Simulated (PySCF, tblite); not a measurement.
**A complex of formic acid and ammonium**

A gas-phase complex of formic acid and ammonium; charge +1, singlet. The structure comes from a short search (6 tight-binding starts) and was relaxed by PBE0-D3(BJ)/def2-SVPD; another way of binding may lie lower. No frequency run checks that it is a minimum.

Parts: 1 = formic acid (O=CO), atoms 1–5; 2 = ammonium ([NH4+]), atoms 6–10, charge +1.

```xyz
10

O     0.609   -0.599   -0.352
C    -0.247    0.304    0.017
O    -0.005    1.499    0.072
H     1.467   -0.202   -0.579
H    -1.224   -0.138    0.277
N    -0.948    3.860    0.688
H    -1.351    3.914    1.627
H    -0.665    2.848    0.458
H    -1.633    4.201    0.010
H    -0.118    4.457    0.650
```
Atom numbers follow the order of the file, from 1.

```csv
contact,kind (by geometry),distance (Å),angle (°)
H8···O3,hydrogen bond,1.551,170
```

Interaction energies are complex less parts, with the parts frozen as they stand in it; counterpoise-corrected, in kcal/mol (PySCF).

Problem. How strongly do the parts interact, level by level?

Solution. 
```csv
level,interaction,superposition error removed
wB97M-D3(BJ)/def2-TZVPD,-24.80,-0.07
PBE0-D3(BJ)/def2-TZVPD,-25.84,-0.08
```

Problem. What holds them together? Decompose the wB97M-D3(BJ)/def2-TZVPD energy: frozen parts, their antisymmetrised product, then relaxation.

Solution. electrostatic -27.8, Pauli repulsion +24.5, orbital relaxation -20.5, dispersion correction -1.1 kcal/mol, which sum to the value before the counterpoise correction; the Pauli term holds the exchange-correlation of the frozen density too. Of the attraction, 56 % is electrostatic, 42 % is orbital relaxation, 2 % is dispersion correction.

The parts were also relaxed and run alone, at the levels used for the complex: shieldings by PBE0/pcSseg-2.

Problem. What does binding change?

Solution. 
```
             property   alone  in the complex  change
       N6–H8 bond (Å)   1.027           1.075  +0.048
shielding of H8 (ppm)   26.38           16.95   -9.43
shielding of O3 (ppm)  -110.2           -38.9   +71.2
shielding of N6 (ppm)   234.6           230.9    -3.7
```

Density functionals tend to overstate the lengthening and the red shift of so strongly bound an X–H bond.

The 3 runs behind this took 74 s in all, one thread each of Intel Xeon 6975P-C on a shared host, launched as `OMP_NUM_THREADS=1 python cluster_run.py task.json out`.
